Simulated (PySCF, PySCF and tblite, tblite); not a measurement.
# C5H10: conformers and averaged spectra, part 2 of 3

PySCF and tblite. Atoms count from 0. Earlier steps stand in the parts before.

## Step 9: Couplings, conformer 1: B3LYP/pcJ-1

The job: settings as JSON, then the geometry in Å.

```
{"job": {"xc": "B3LYP", "basis": "pcJ-1", "kind": "j"}, "charge": 0, "multiplicity": 1}
C     -1.991055    -0.155897     0.202133
C     -0.756838     0.696603    -0.051211
C      0.508082     0.079115     0.490773
C      1.246267    -0.953728    -0.310032
C      1.841870     0.409867    -0.107276
H     -2.152583    -0.311231     1.281023
H     -2.900039     0.312160    -0.205806
H     -1.885938    -1.150106    -0.260123
H     -0.634675     0.864643    -1.135927
H     -0.894286     1.697309     0.394862
H      0.498855    -0.081205     1.575777
H      1.696485    -1.802528     0.211586
H      0.855936    -1.197161    -1.303395
H      1.859313     1.092708    -0.962329
H      2.704194     0.507441     0.557671
```

Log:

```text
coarse grid: 11632 points
cycle   1  E = -196.4468828056  dE =  3.685e-01  |g| = 4.433e-01  |ddm| = 2.845e+00
cycle   2  E = -196.4207847502  dE =  2.610e-02  |g| = 5.510e-01  |ddm| = 8.519e-01
cycle   3  E = -196.5007273276  dE = -7.994e-02  |g| = 3.457e-02  |ddm| = 4.935e-01
cycle   4  E = -196.5008507924  dE = -1.235e-04  |g| = 2.370e-02  |ddm| = 4.838e-02
cycle   5  E = -196.5009741361  dE = -1.233e-04  |g| = 5.279e-03  |ddm| = 2.131e-02
cycle   6  E = -196.5009802785  dE = -6.142e-06  |g| = 6.887e-04  |ddm| = 4.356e-03
final grid: 109760 points
cycle   7  E = -196.5433589924  dE = -9.970e-05  |g| = 5.953e-03  |ddm| = 2.094e-02
cycle   8  E = -196.5433540403  dE =  4.952e-06  |g| = 7.316e-03  |ddm| = 1.085e-02
cycle   9  E = -196.5433677425  dE = -1.370e-05  |g| = 3.219e-04  |ddm| = 6.212e-03
cycle  10  E = -196.5433677471  dE = -4.606e-09  |g| = 2.751e-04  |ddm| = 4.961e-04
cycle  11  E = -196.5433677645  dE = -1.742e-08  |g| = 2.119e-05  |ddm| = 2.134e-04
cycle  12  E = -196.5433677646  dE = -8.043e-11  |g| = 8.168e-06  |ddm| = 2.008e-05
converged SCF energy = -196.5433677646

Indirect spin-spin couplings (Hz)
  i      j    bonds     total        FC       PSO       DSO        SD
  0 C    1 C    1     37.092    37.239    -0.319     0.172         -
  0 C    2 C    2     -0.382    -0.196    -0.206     0.020         -
  0 C    3 C    3      1.160     1.193    -0.019    -0.014         -
  0 C    4 C    3      5.331     5.438    -0.034    -0.073         -
  0 C    5 H    1    131.194   129.359     1.241     0.594         -
  0 C    6 H    1    132.010   130.185     1.260     0.564         -
  0 C    7 H    1    132.217   130.424     1.187     0.606         -
  0 C    8 H    2     -3.542    -3.534     0.190    -0.198         -
  0 C    9 H    2     -2.844    -2.825     0.204    -0.222         -
  0 C   10 H    3      2.133     2.125     0.033    -0.025         -
  0 C   11 H    4      0.160     0.177     0.159    -0.176         -
  0 C   12 H    4     -0.315    -0.315    -0.014     0.015         -
  0 C   13 H    4     -0.487    -0.455     0.206    -0.238         -
  0 C   14 H    4      0.917     0.940     0.293    -0.316         -
  1 C    2 C    1     45.762    46.288    -0.766     0.241         -
  1 C    3 C    2     -1.092    -0.921    -0.156    -0.014         -
  1 C    4 C    2     -0.826    -0.631    -0.179    -0.016         -
  1 C    5 H    2     -3.775    -3.808     0.218    -0.186         -
  1 C    6 H    2     -2.606    -2.613     0.216    -0.210         -
  1 C    7 H    2     -4.032    -4.061     0.202    -0.173         -
  1 C    8 H    1    129.706   127.925     0.901     0.880         -
  1 C    9 H    1    131.020   129.261     0.926     0.832         -
  1 C   10 H    2      1.637     1.650     0.157    -0.170         -
  1 C   11 H    3      2.845     2.896     0.348    -0.400         -
  1 C   12 H    3      5.916     5.927    -0.081     0.071         -
  1 C   13 H    3      6.041     6.036    -0.059     0.064         -
  1 C   14 H    3      3.015     3.066     0.344    -0.395         -
  2 C    3 C    1     15.041    15.866    -1.026     0.201         -
  2 C    4 C    1     15.860    16.702    -1.041     0.199         -
  2 C    5 H    3      3.283     3.302    -0.103     0.084         -
  2 C    6 H    3     13.570    13.621     0.329    -0.380         -
  2 C    7 H    3      2.574     2.615    -0.119     0.077         -
  2 C    8 H    2     -5.435    -5.481     0.087    -0.040         -
  2 C    9 H    2     -3.960    -3.896    -0.028    -0.037         -
  2 C   10 H    1    162.304   160.589     0.665     1.050         -
  2 C   11 H    2     -1.603    -1.694     0.381    -0.291         -
  2 C   12 H    2     -1.932    -2.058     0.383    -0.257         -
  2 C   13 H    2     -2.075    -2.202     0.395    -0.268         -
  2 C   14 H    2     -1.591    -1.674     0.377    -0.294         -
  3 C    4 C    1     14.850    15.390    -0.708     0.168         -
  3 C    8 H    3      3.086     3.020     0.019     0.046         -
  3 C    9 H    3      9.188     9.275     0.368    -0.455         -
  3 C   10 H    2     -1.010    -1.058     0.327    -0.280         -
  3 C   11 H    1    168.812   167.218     0.807     0.787         -
  3 C   12 H    1    166.067   164.440     0.801     0.825         -
  3 C   13 H    2     -1.938    -2.052     0.458    -0.344         -
  3 C   14 H    2     -2.248    -2.376     0.494    -0.366         -
  4 C    5 H    4     -0.280    -0.232     0.232    -0.280         -
  4 C    6 H    4      1.164     1.188     0.288    -0.311         -
  4 C    7 H    4     -0.153    -0.121     0.206    -0.237         -
  4 C    8 H    3      3.054     2.993    -0.004     0.065         -
  4 C    9 H    3      0.818     0.866     0.089    -0.136         -
  4 C   10 H    2     -1.117    -1.159     0.332    -0.290         -
  4 C   11 H    2     -2.198    -2.324     0.493    -0.367         -
  4 C   12 H    2     -1.923    -2.037     0.455    -0.340         -
  4 C   13 H    1    166.728   165.118     0.802     0.808         -
  4 C   14 H    1    168.348   166.753     0.819     0.776         -
  5 H    6 H    2    -14.052   -14.130     2.666    -2.588         -
  5 H    7 H    2    -13.886   -13.967     2.526    -2.444         -
  5 H    8 H    3     16.763    16.867     2.688    -2.792         -
  5 H    9 H    3      4.318     4.427     0.491    -0.600         -
  5 H   10 H    4     -0.238    -0.249    -1.078     1.089         -
  6 H    7 H    2    -13.693   -13.763     2.655    -2.585         -
  6 H    8 H    3      3.825     3.943     0.357    -0.475         -
  6 H    9 H    3      3.548     3.663     0.430    -0.545         -
  6 H   10 H    4     -0.452    -0.369     1.419    -1.502         -
  6 H   13 H    5     -0.172    -0.119     0.778    -0.831         -
  6 H   14 H    5      0.270     0.324     1.194    -1.249         -
  7 H    8 H    3      4.314     4.420     0.392    -0.498         -
  7 H    9 H    3     16.672    16.770     2.727    -2.825         -
  7 H   10 H    4     -0.300    -0.191     0.448    -0.558         -
  8 H    9 H    2    -15.184   -15.312     2.019    -1.891         -
  8 H   10 H    3     12.332    12.421     2.697    -2.786         -
  8 H   11 H    4     -0.355    -0.288     1.575    -1.642         -
  8 H   12 H    4     -0.313    -0.368    -1.365     1.420         -
  8 H   13 H    4     -0.293    -0.370    -1.451     1.528         -
  8 H   14 H    4     -0.329    -0.268     1.529    -1.590         -
  9 H   10 H    3      3.266     3.357     0.390    -0.482         -
  9 H   11 H    4      1.317     1.390     1.748    -1.821         -
  9 H   12 H    4     -0.719    -0.624     1.464    -1.558         -
  9 H   13 H    4     -0.383    -0.300     0.016    -0.099         -
  9 H   14 H    4     -0.321    -0.224     0.902    -0.999         -
 10 H   11 H    3      9.124     9.189     0.124    -0.189         -
 10 H   12 H    3      5.555     5.614     2.646    -2.705         -
 10 H   13 H    3      5.548     5.607     2.665    -2.725         -
 10 H   14 H    3      9.295     9.361     0.139    -0.205         -
 11 H   12 H    2     -5.158    -5.323     3.037    -2.872         -
 11 H   13 H    3      6.126     6.180     2.694    -2.748         -
 11 H   14 H    3     10.098    10.167     0.397    -0.465         -
 12 H   13 H    3     10.416    10.482     0.235    -0.300         -
 12 H   14 H    3      6.213     6.266     2.690    -2.743         -
 13 H   14 H    2     -5.189    -5.347     3.079    -2.921         -
```

Run time: 28 s. Hardware: 1 thread of Intel Xeon at 2.60GHz, shared host; peak memory 0.96 GiB.

In short: HOMO -7.69 eV, LUMO 1.37 eV; dipole 0.11 D.

## Step 10: Couplings, conformer 2: B3LYP/pcJ-1

The job: settings as JSON, then the geometry in Å.

```
{"job": {"xc": "B3LYP", "basis": "pcJ-1", "kind": "j"}, "charge": 0, "multiplicity": 1}
C      1.669899    -0.273707     0.380430
C      0.862354     0.108464    -0.849801
C     -0.636948     0.220302    -0.664161
C     -1.419056    -0.677552     0.249060
C     -1.268514     0.780781     0.576219
H      1.378289    -1.259653     0.774751
H      2.742025    -0.325431     0.138265
H      1.556145     0.460039     1.193782
H      1.233331     1.073399    -1.238245
H      1.055595    -0.628270    -1.649433
H     -1.153972     0.483058    -1.594095
H     -2.392766    -1.040876    -0.090108
H     -0.872455    -1.392957     0.869588
H     -0.620994     1.045459     1.416752
H     -2.137347     1.434932     0.465083
```

Log:

```text
coarse grid: 11632 points
cycle   1  E = -196.4434394674  dE =  3.700e-01  |g| = 4.447e-01  |ddm| = 2.842e+00
cycle   2  E = -196.4143321249  dE =  2.911e-02  |g| = 5.639e-01  |ddm| = 8.649e-01
cycle   3  E = -196.4972513577  dE = -8.292e-02  |g| = 3.654e-02  |ddm| = 5.126e-01
cycle   4  E = -196.4974517773  dE = -2.004e-04  |g| = 1.792e-02  |ddm| = 5.221e-02
cycle   5  E = -196.4975141509  dE = -6.237e-05  |g| = 6.626e-03  |ddm| = 1.872e-02
cycle   6  E = -196.4975241318  dE = -9.981e-06  |g| = 7.672e-04  |ddm| = 5.654e-03
final grid: 109760 points
cycle   7  E = -196.5404963750  dE = -1.007e-04  |g| = 6.191e-03  |ddm| = 2.276e-02
cycle   8  E = -196.5404905419  dE =  5.833e-06  |g| = 7.786e-03  |ddm| = 1.129e-02
cycle   9  E = -196.5405058514  dE = -1.531e-05  |g| = 2.962e-04  |ddm| = 6.544e-03
cycle  10  E = -196.5405058623  dE = -1.092e-08  |g| = 1.724e-04  |ddm| = 4.823e-04
cycle  11  E = -196.5405058685  dE = -6.186e-09  |g| = 4.559e-05  |ddm| = 1.660e-04
cycle  12  E = -196.5405058690  dE = -4.646e-10  |g| = 7.182e-06  |ddm| = 4.109e-05
converged SCF energy = -196.5405058690

Indirect spin-spin couplings (Hz)
  i      j    bonds     total        FC       PSO       DSO        SD
  0 C    1 C    1     38.096    38.329    -0.410     0.176         -
  0 C    2 C    2     -2.033    -1.969    -0.071     0.008         -
  0 C    3 C    3      2.023     2.028    -0.011     0.006         -
  0 C    4 C    3      1.829     1.832    -0.008     0.005         -
  0 C    5 H    1    130.842   128.986     1.215     0.640         -
  0 C    6 H    1    133.099   131.262     1.253     0.585         -
  0 C    7 H    1    130.736   128.877     1.218     0.640         -
  0 C    8 H    2     -3.656    -3.634     0.175    -0.198         -
  0 C    9 H    2     -3.673    -3.650     0.174    -0.197         -
  0 C   10 H    3      7.630     7.663     0.416    -0.449         -
  0 C   12 H    4      0.168     0.122    -0.191     0.236         -
  0 C   13 H    4      0.163     0.121    -0.186     0.228         -
  0 C   14 H    4     -0.160    -0.155     0.316    -0.321         -
  1 C    2 C    1     45.729    46.045    -0.555     0.239         -
  1 C    3 C    2     -1.333    -1.252    -0.062    -0.020         -
  1 C    4 C    2     -1.333    -1.249    -0.064    -0.020         -
  1 C    5 H    2     -3.930    -3.978     0.224    -0.175         -
  1 C    6 H    2     -2.396    -2.392     0.190    -0.194         -
  1 C    7 H    2     -3.909    -3.958     0.225    -0.176         -
  1 C    8 H    1    130.600   128.815     0.960     0.826         -
  1 C    9 H    1    130.580   128.794     0.961     0.825         -
  1 C   10 H    2      1.407     1.446     0.117    -0.155         -
  1 C   11 H    3      2.426     2.461     0.351    -0.387         -
  1 C   12 H    3      5.227     5.217    -0.006     0.016         -
  1 C   13 H    3      5.256     5.246    -0.008     0.018         -
  1 C   14 H    3      2.435     2.471     0.350    -0.386         -
  2 C    3 C    1     15.793    16.667    -1.074     0.201         -
  2 C    4 C    1     15.747    16.620    -1.073     0.201         -
  2 C    5 H    3      2.413     2.387     0.027    -0.001         -
  2 C    6 H    3     12.182    12.210     0.360    -0.388         -
  2 C    7 H    3      2.447     2.420     0.028    -0.001         -
  2 C    8 H    2     -4.275    -4.236    -0.022    -0.018         -
  2 C    9 H    2     -4.234    -4.193    -0.024    -0.018         -
  2 C   10 H    1    161.533   159.802     0.708     1.023         -
  2 C   11 H    2     -1.393    -1.468     0.364    -0.289         -
  2 C   12 H    2     -2.098    -2.232     0.394    -0.261         -
  2 C   13 H    2     -2.092    -2.225     0.394    -0.261         -
  2 C   14 H    2     -1.404    -1.479     0.364    -0.289         -
  3 C    4 C    1     14.506    14.995    -0.661     0.171         -
  3 C    5 H    4      0.455     0.401    -0.157     0.210         -
  3 C    6 H    4      0.418     0.422     0.308    -0.312         -
  3 C    8 H    3      7.718     7.780     0.395    -0.456         -
  3 C    9 H    3      1.020     1.045     0.134    -0.159         -
  3 C   10 H    2     -1.594    -1.622     0.301    -0.273         -
  3 C   11 H    1    168.513   166.897     0.827     0.790         -
  3 C   12 H    1    165.848   164.215     0.790     0.843         -
  3 C   13 H    2     -1.870    -2.007     0.455    -0.318         -
  3 C   14 H    2     -2.466    -2.603     0.501    -0.364         -
  4 C    6 H    4      0.335     0.339     0.307    -0.311         -
  4 C    7 H    4      0.430     0.375    -0.154     0.209         -
  4 C    8 H    3      1.199     1.224     0.124    -0.149         -
  4 C    9 H    3      7.786     7.848     0.396    -0.458         -
  4 C   10 H    2     -1.611    -1.639     0.300    -0.273         -
  4 C   11 H    2     -2.459    -2.597     0.502    -0.364         -
  4 C   12 H    2     -1.881    -2.018     0.455    -0.318         -
  4 C   13 H    1    165.814   164.178     0.794     0.842         -
  4 C   14 H    1    168.529   166.913     0.827     0.790         -
  5 H    6 H    2    -14.772   -14.859     2.549    -2.462         -
  5 H    7 H    2    -13.010   -13.116     2.447    -2.341         -
  5 H    8 H    3     17.094    17.188     2.700    -2.794         -
  5 H    9 H    3      4.314     4.431     0.398    -0.515         -
  5 H   10 H    4     -0.625    -0.528     1.508    -1.605         -
  5 H   12 H    5     -0.204    -0.423    -2.529     2.748         -
  6 H    7 H    2    -14.791   -14.879     2.547    -2.460         -
  6 H    8 H    3      4.126     4.246     0.326    -0.446         -
  6 H    9 H    3      4.104     4.225     0.330    -0.451         -
  6 H   10 H    4      0.430     0.478     1.603    -1.651         -
  6 H   11 H    5     -0.199    -0.131     1.361    -1.429         -
  6 H   12 H    5     -0.163    -0.132     0.844    -0.875         -
  6 H   13 H    5     -0.156    -0.123     0.829    -0.862         -
  6 H   14 H    5     -0.204    -0.137     1.359    -1.426         -
  7 H    8 H    3      4.257     4.374     0.406    -0.524         -
  7 H    9 H    3     17.164    17.259     2.699    -2.795         -
  7 H   10 H    4     -0.629    -0.533     1.530    -1.625         -
  7 H   13 H    5     -0.199    -0.417    -2.518     2.736         -
  8 H    9 H    2    -15.337   -15.465     2.121    -1.994         -
  8 H   10 H    3      3.282     3.375     0.189    -0.282         -
  8 H   12 H    4     -1.045    -0.935     1.554    -1.664         -
  8 H   13 H    4     -0.291    -0.183     0.202    -0.309         -
  8 H   14 H    4     -0.291    -0.194     0.850    -0.947         -
  9 H   10 H    3      3.591     3.682     0.144    -0.235         -
  9 H   11 H    4     -0.291    -0.193     0.859    -0.957         -
  9 H   12 H    4     -0.277    -0.167     0.256    -0.366         -
  9 H   13 H    4     -1.034    -0.926     1.565    -1.673         -
 10 H   11 H    3      9.866     9.933     0.084    -0.150         -
 10 H   12 H    3      6.415     6.471     2.671    -2.727         -
 10 H   13 H    3      6.423     6.479     2.670    -2.727         -
 10 H   14 H    3      9.891     9.957     0.081    -0.147         -
 11 H   12 H    2     -5.457    -5.632     3.007    -2.832         -
 11 H   13 H    3      6.200     6.250     2.655    -2.705         -
 11 H   14 H    3     10.339    10.408     0.407    -0.476         -
 12 H   13 H    3     10.658    10.718     0.124    -0.184         -
 12 H   14 H    3      6.212     6.262     2.654    -2.704         -
 13 H   14 H    2     -5.434    -5.609     3.009    -2.834         -
```

Run time: 28 s. Hardware: 1 thread of Intel Xeon at 2.60GHz, shared host; peak memory 0.96 GiB.

In short: HOMO -7.59 eV, LUMO 1.29 eV; dipole 0.22 D.

(Part 2 of 3 ends here.)
